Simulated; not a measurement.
Input for the program: R-CCSD(T)/aug-cc-pV(T+d)Z on PH3 (SMILES P) with ghost functions, monomers drawn apart or pushed together. Files ending in .json are basis or fitting sets from the Basis Set Exchange.

Input:
```yaml
crystal:
  periodic: [false, false, false]
  atoms:
    - {symbol: P, position_ang: [-0.01718045, 0.13372230, 4.85561795]}
    - {symbol: H, position_ang: [1.07794257, 0.65854591, 4.12230099]}
    - {symbol: H, position_ang: [-0.02556570, -1.08491286, 4.12942752]}
    - {symbol: H, position_ang: [-0.98077437, 0.74009765, 4.00939979]}
basis:
  gaussian:
    orbitals: aug-cc-pV_T+d_Z.json
    ghost_atoms:
      - {symbol: N, position_ang: [0.64685212, -0.21103397, -0.51132429]}
      - {symbol: N, position_ang: [-0.33486306, 0.26386645, -0.48760990]}
magnetization: {spin_polarized: false}
correlation: {method: ccsd_t, electrons: outside_noble_gas}
scf: {lower_state_search: off}
```

The head of its log:

```
WARN dft: RAYON_NUM_THREADS=2 ignored (pool sized by the plan → 2); use --threads N
Functional definition: HF
these checks for a lower state are left out or cut short: stability, starts, cluster_reference, orbital_swaps, neighbouring_geometries, increment
integrals: 1.00 GiB planned
1225 factors; integrals over basis functions are off by at most 9.4e-4 eV
mean field: 0.52 GiB planned
mean field evaluation 1: about -9319.0159 eV, gradient 9.8e0 eV
mean field evaluation 2: about -9319.0161 eV, gradient 9.8e0 eV
mean field evaluation 4: about -9319.6281 eV, gradient 1.1e0 eV
mean field evaluation 8: about -9319.6369 eV, gradient 4.5e-4 eV
mean field -9319.63685757 eV, -342.4903374388 hartree, gradient 1.3e-6 eV, S^2 0.000000; 0 other end points of the search recorded, 0 dependent functions left out
5 core orbitals not correlated
reference -9319.63685757 eV, -342.4903374388 hartree; 4, 4 occupied and 207, 207 virtual orbitals, 1225 factors
```

What total energy does the run end on?

-342.6990 hartree (reference determinant -342.4903, T1 diagnostic 0.014).
